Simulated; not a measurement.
Species: C₂H (charge 0, doublet). It need not be the lowest isomer of its formula. SMILES: [CH][C]
Coordinates optimised at B3LYP-D3(BJ)/def2-TZVP:
```xyz
3

H      0.0000     0.0000    -1.5362
C      0.0000     0.0000    -0.4720
C      0.0000     0.0000     0.7280
```
Charge 0, spin multiplicity 2.

Parts of the frozen-core correlation energy in cc-pVDZ (hartree). Frozen orbitals: 2; correlated occupied orbitals by spin: 5 and 4; virtual: 26 and 27. Open shells are spin-unrestricted. Spin-orbit coupling is left out. Non-relativistic.

```tsv
term	value
reference (HF)	-76.15679
MP2 opposite-spin	-0.14240
MP2 same-spin	-0.05317
CCSD correlation	-0.23146
(T)	-0.00976
CCSDT minus CCSD(T)	-0.00156
CCSDT(Q) minus CCSD(T)	-0.00252
T1 diagnostic	0.061
largest doubles amplitude	0.103
<S^2> of the reference	1.109
```
